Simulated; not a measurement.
Reaction: B2F4 (difluoroboranyl(difluoro)borane, SMILES FB(F)B(F)F) → 2 BF2 (SMILES F[B]F, doublet) (the B-B bond breaks)
Each species at its own B3LYP-D3(BJ)/def2-TZVP minimum, one conformer.

Total energies in hartree. UHF or UKS for unpaired electrons; spin-orbit terms are left out. Correlated methods leave the cores frozen. No relativity.

```tsv
species	HF/cc-pVTZ	CCSD(T)/cc-pVTZ	HF/cc-pVQZ	CCSD(T)/cc-pVQZ	CCSD(T)/cc-pVDZ	CCSDT(Q)/cc-pVDZ
1: B2F4 (difluoroboranyl(difluoro)borane, SMILES B(F)(F)B(F)F)	-447.54461	-448.76326	-447.58036	-448.90276	-448.30446	-448.30730
2: BF2 (SMILES F[B]F, doublet)	-223.70714	-224.29755	-223.72596	-224.36761	-224.06659	-224.06803
```

### Question
Work out the bond dissociation energy (0 K, harmonic B3LYP-D3(BJ) zero-point energies) in kcal/mol: take Hartree-Fock from cc-pVQZ, extrapolate the CCSD(T) correlation energy as X^-3 (X = 3, 4), and add CCSDT(Q) - CCSD(T) in cc-pVDZ. The further terms named in the bracket sum to -0.00511 hartree. 1 hartree = 627.51 kcal/mol.

### Answer

Species 1: correlation (64·(-1.32240) - 27·(-1.21865))/37 = -1.39811; step -0.00284; E1 = -447.58036 + (-1.39811) + (-0.00284) = -448.98131
Species 2: correlation (64·(-0.64165) - 27·(-0.59041))/37 = -0.67904; step -0.00144; E2 = -223.72596 + (-0.67904) + (-0.00144) = -224.40644
-1·E1 +2·E2 -0.00511 = 0.16332 hartree = 102.5 kcal/mol.
